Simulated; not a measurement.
# HF ··· C2H4O

The pair of HF (SMILES F, atoms 1–2) and C2H4O (SMILES CC=O, atoms 3–9), both closed shells, in one local arrangement (a lower one may exist), relaxed at PBE0-D4/def2-TZVP:

F1  (0.897, -0.843, -2.260)
H2  (0.916, -0.075, -1.707)
C3  (-0.554, -0.437, 0.664)
C4  (0.135, 0.855, 0.412)
O5  (0.791, 1.114, -0.570)
H6  (-0.397, -1.143, -0.150)
H7  (-1.623, -0.246, 0.804)
H8  (-0.191, -0.853, 1.609)
H9  (0.026, 1.628, 1.197)
(Å)

Basis: def2-TZVPPD, with def2-QZVPPD for the basis limit; cores frozen in the correlated methods. B3LYP uses VWN-RPA correlation. Extrapolation: Hartree–Fock as exp(−7.88 √X), correlation as X^−2.97. Interaction energies count from these two fragments, frozen as in the pair, with the counterpoise correction; negative means bound.

(1) What is the interaction energy by CCSD(T) at an estimated basis limit (MP2 extrapolated from triple and quadruple zeta, plus CCSD(T) − MP2 in triple zeta)? (Judge from chemistry; the value comes from the calculation.)

(2) Which atoms make the shortest contact between the fragments?

No T1 diagnostic of these runs exceeds 0.015.

## Answers

(1) The calculation gives: -10.07 kcal/mol. Hartree–Fock alone gives -8.52 kcal/mol at the basis limit. It counts from the two fragments frozen as in the pair.

The same quantity by other methods in triple zeta, and each one's difference from that estimate:
```json
{"method": "PBE-D4", "E_int (kcal/mol)": "-10.91", "difference": "-0.85"}
{"method": "revPBE-D4", "E_int (kcal/mol)": "-9.44", "difference": "0.63"}
{"method": "BLYP-D4", "E_int (kcal/mol)": "-10.08", "difference": "-0.01"}
{"method": "r2SCAN-D4", "E_int (kcal/mol)": "-11.32", "difference": "-1.25"}
{"method": "B97M-V", "E_int (kcal/mol)": "-10.44", "difference": "-0.38"}
{"method": "PBE0-D4", "E_int (kcal/mol)": "-11.13", "difference": "-1.06"}
{"method": "B3LYP-D4", "E_int (kcal/mol)": "-10.76", "difference": "-0.69"}
{"method": "HSE06-D4", "E_int (kcal/mol)": "-11.08", "difference": "-1.02"}
{"method": "wB97X-V", "E_int (kcal/mol)": "-10.68", "difference": "-0.62"}
{"method": "wB97M-V", "E_int (kcal/mol)": "-10.51", "difference": "-0.45"}
{"method": "B2PLYP", "E_int (kcal/mol)": "-9.75", "difference": "0.31"}
{"method": "HF", "E_int (kcal/mol)": "-8.52", "difference": "1.54"}
{"method": "MP2", "E_int (kcal/mol)": "-9.18", "difference": "0.89"}
{"method": "CCSD", "E_int (kcal/mol)": "-9.03", "difference": "1.04"}
{"method": "CCSD(T)", "E_int (kcal/mol)": "-9.31", "difference": "0.76"}
```
Differences are method less estimate.

(2) H2 and O5, 1.65 Å apart.

Energy to bend the free fragments (PBE0-D4 minima) into their shapes in the pair, CCSD(T)/def2-TZVPPD: HF 0.49 kcal/mol; C2H4O 0.00 kcal/mol. This must be added to the interaction energy to get the binding energy from relaxed fragments.

Basis-set superposition shift (counterpoise-corrected less uncorrected): CCSD(T) 0.84; MP2 0.83; HF 0.06; PBE0-D4 0.07; wB97M-V 0.07 kcal/mol.

For scale, one of the runs: CCSD(T)/def2-TZVPPD, 239 basis functions, launched by `dft run in.yaml --threads 4 --pin off --events-out ev --progress --plain --max-ram 9574MiB`. Time: 29 s of wall clock on 4 CPU threads of an Intel Xeon 6975P-C; the host was shared. Peak host memory: 5.3 GiB.
